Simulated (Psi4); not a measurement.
# NOF (nitrosyl fluoride): HF/3-21G

What is the vertical ionisation energy of NOF (nitrosyl fluoride) at HF/3-21G? 

The calculation is run with Psi4 1.11.

### 1 The system as given

NOF has 3 atoms, charge 0, and is taken as a singlet. As SMILES, `O=NF`. Geometry: relaxed at PBE0-D4/def2-TZVP.

Bond lengths: O1–N2 1.127 Å, N2–F3 1.483 Å. Angles: O1–N2–F3 110.4°.

### 2 Energy and forces at HF/3-21G

The input, input.json:

```json
{
  "schema_name": "qcschema_input",
  "schema_version": 1,
  "molecule": {
    "schema_name": "qcschema_molecule",
    "schema_version": 2,
    "symbols": ["O", "N", "F"],
    "geometry": [1.64094368, 0.45914676, 0.95382036, 0.28143691, -0.91186844, 0.05652171, -1.92239949, 0.45274058, -1.01034207],
    "molecular_charge": 0,
    "molecular_multiplicity": 1,
    "fix_symmetry": "c1"
  },
  "driver": "gradient",
  "model": {
    "method": "hf",
    "basis": "3-21G"
  },
  "keywords": {
    "reference": "rhf",
    "puream": true,
    "e_convergence": 1e-09,
    "d_convergence": 1e-08,
    "scf_type": "pk"
  }
}
```

Started as:

```bash
psi4 --qcschema input.json -n 1 --memory 2200MB
```

stdout:

```text
[...]
  Running in c1 symmetry.
[...]
  Nuclear repulsion =   66.472921806039651
[...]
  Multiplicity = 1
[...]
  Nalpha       = 12
  Nbeta        = 12
[...]
    Number of basis functions: 27
[...]
   @RHF iter   1:  -227.24350352610458   -6.05963e-01   1.65426e-02 DIIS/ADIIS
[...]
   @RHF iter  13:  -227.33309298846419   -8.52651e-13   5.46021e-09 DIIS
[...]
    Orbital Energies [Eh]
    ---------------------
    Doubly Occupied:
       1A    -26.168291     2A    -20.642279     3A    -15.783884
       4A     -1.730771     5A     -1.551051     6A     -0.967350
       7A     -0.798404     8A     -0.763417     9A     -0.740568
      10A     -0.613521    11A     -0.604071    12A     -0.492816
[...]
  @RHF Final Energy:  -227.33309298846419
   => Energetics <=
    Nuclear Repulsion Energy =             66.4729218060396505
    One-Electron Energy =                -445.8991846092521314
    Two-Electron Energy =                 152.0931698147482791
    Total Energy =                       -227.3330929884641876
[...]
 Multipole Moments:
 ------------------------------------------------------------------------------------
     Multipole            Electronic (a.u.)      Nuclear  (a.u.)        Total (a.u.)
 ------------------------------------------------------------------------------------
 L = 1.  Multiply by 2.5417464519 to convert [e a0] to [Debye]
 Dipole X            :         -0.6008386            1.0164658            0.4156272
 Dipole Y            :         -0.0661137           -0.1919967           -0.2581104
 Dipole Z            :          0.0000000           -0.0000000            0.0000000
 Magnitude           :                                                    0.4892514
[...]
  -Total Gradient:
     Atom            X                  Y                   Z
    ------   -----------------  -----------------  -----------------
       1       -0.029415719596    -0.027380273611    -0.000000000000
       2        0.035227096870     0.025737500044     0.000000000000
       3       -0.005811377275     0.001642773567    -0.000000000000
[...]
```

The result, in JSON:

```text
{
 "driver": "gradient",
 "model": {
  "method": "hf",
  "basis": "3-21G"
 },
 "success": true,
 "return_result": [-0.02941571959558198, -0.027380273610713157, -2.0911928083723274e-16, 0.0352270968702702, 0.02573750004403952, 3.9214130711819434e-16, -0.0058113772745361225, 0.001642773566622277, -1.8302202628091526e-16],
 "properties": {
  "calcinfo_nbasis": 27,
  "calcinfo_nmo": 27,
  "calcinfo_nalpha": 12,
  "calcinfo_nbeta": 12,
  "calcinfo_natom": 3,
  "nuclear_repulsion_energy": 66.47292180603965,
  "return_energy": -227.3330929884642,
  "return_gradient": [-0.02941571959558198, -0.027380273610713157, -2.0911928083723274e-16, 0.0352270968702702, 0.02573750004403952, 3.9214130711819434e-16, -0.0058113772745361225, 0.001642773566622277, -1.8302202628091526e-16],
  "scf_one_electron_energy": -445.89918460925213,
  "scf_two_electron_energy": 152.09316981474828,
  "scf_dipole_moment": [0.4156272166998415, -0.25811037009864213, 6.41266642071371e-16],
  "scf_total_energy": -227.3330929884642,
  "scf_total_gradient": [-0.02941571959558198, -0.027380273610713157, -2.0911928083723274e-16, 0.0352270968702702, 0.02573750004403952, 3.9214130711819434e-16, -0.0058113772745361225, 0.001642773566622277, -1.8302202628091526e-16],
  "scf_iterations": 13
 }
}
```

Run time: 2.6 s. Hardware: 1 thread of Intel Xeon Platinum 8259CL at 2.50GHz (Skylake/Cascade Lake), shared host; peak memory 0.18 GiB.

### 3 The doublet cation: a single-point energy at UHF/3-21G

The input, input.in:

```
memory 2200 MB

molecule system {
  1 2
  O
  N 1 R2
  F 2 R3 1 A3

  R2 = 1.126674
  R3 = 1.483325
  A3 = 110.42286
  symmetry c1
}

set {
  reference     uhf
  puream        true
  e_convergence 1e-09
  d_convergence 1e-08
  scf_type      pk
  maxiter       100
}

energy_value, wavefunction = energy('scf/3-21G', return_wfn=True)
```

Started as:

```bash
psi4 -n 1 input.in input.out
```

input.out:

```text
[...]
  Running in c1 symmetry.
[...]
  Nuclear repulsion =   66.472919985517308
[...]
  Multiplicity = 2
[...]
  Nalpha       = 12
  Nbeta        = 11
[...]
    Number of basis functions: 27
[...]
   @UHF iter   1:  -226.65456403392702   -1.70241e-02   2.30591e-02 DIIS/ADIIS
[...]
   @UHF iter  26:  -226.90517898004049   -8.66862e-12   8.83901e-09 DIIS
[...]
   @S^2 Observed:                1.045834000E+00
[...]
    Orbital Energies [Eh]
    ---------------------
    Alpha Occupied:
       1A    -26.636044     2A    -21.150957     3A    -16.171976
       4A     -2.179349     5A     -2.008228     6A     -1.389025
       7A     -1.260191     8A     -1.194730     9A     -1.182737
      10A     -1.050240    11A     -1.048105    12A     -0.968725
    Alpha Virtual:
      13A     -0.301274    14A     -0.169336    15A      0.226199
      16A      0.872980    17A      0.927680    18A      0.974506
      19A      1.264887    20A      1.295164    21A      1.339656
      22A      1.629460    23A      1.862476    24A      1.909939
      25A      1.985040    26A      2.739203    27A      3.377032
[...]
  @UHF Final Energy:  -226.90517898004049
   => Energetics <=
    Nuclear Repulsion Energy =             66.4729199855173079
    One-Electron Energy =                -435.9106159960569471
    Two-Electron Energy =                 142.5325170304991502
    Total Energy =                       -226.9051789800404890
  UHF NO Occupations:
  HONO-2 :   10  A 1.9314815
  HONO-1 :   11  A 1.9168045
[...]
 Multipole Moments:
 ------------------------------------------------------------------------------------
     Multipole            Electronic (a.u.)      Nuclear  (a.u.)        Total (a.u.)
 ------------------------------------------------------------------------------------
 L = 1.  Multiply by 2.5417464519 to convert [e a0] to [Debye]
 Dipole X            :          0.2606685           -0.8038939           -0.5432254
 Dipole Y            :         -0.3099398            0.6510145            0.3410747
 Dipole Z            :          0.0000000            0.0000000            0.0000000
 Magnitude           :                                                    0.6414248
[...]
```

It took 2.7 s on 1 thread of Intel Xeon Platinum 8259CL at 2.50GHz (Skylake/Cascade Lake), shared host; peak memory 0.18 GiB.

### 4 Outcome

Level: HF/3-21G.

| quantity | value |
| --- | --- |
| singlet NOF: total energy | -227.33309 Eh |
| singlet NOF: dipole moment | 1.24 D |
| singlet NOF: HOMO energy | -13.41 eV |
| singlet NOF: LUMO energy | 1.83 eV |
| singlet NOF: HOMO–LUMO gap | 15.24 eV |
| singlet NOF: largest force on an atom | 2.243 eV/Å |
| doublet cation: total energy | -226.90518 Eh |
| doublet cation: HOMO energy (highest over α and β) | -26.36 eV |
| doublet cation: LUMO energy (lowest over α and β) | -10.04 eV |
| doublet cation: ⟨S²⟩ | 1.046 |
| vertical ionisation energy (to the doublet cation) | 11.644 eV |

What this shows: The vertical ionisation energy comes to 11.64 eV (269 kcal/mol). The largest force (singlet NOF) is 2.24 eV/Å: the shape isn't a stationary point for this species at this level. The negative HOMO energy of the first species, 13.41 eV, lies 1.77 eV above that difference. ⟨S²⟩ (doublet cation) is 1.05 where a pure doublet has 0.75: the reference is spin-contaminated.
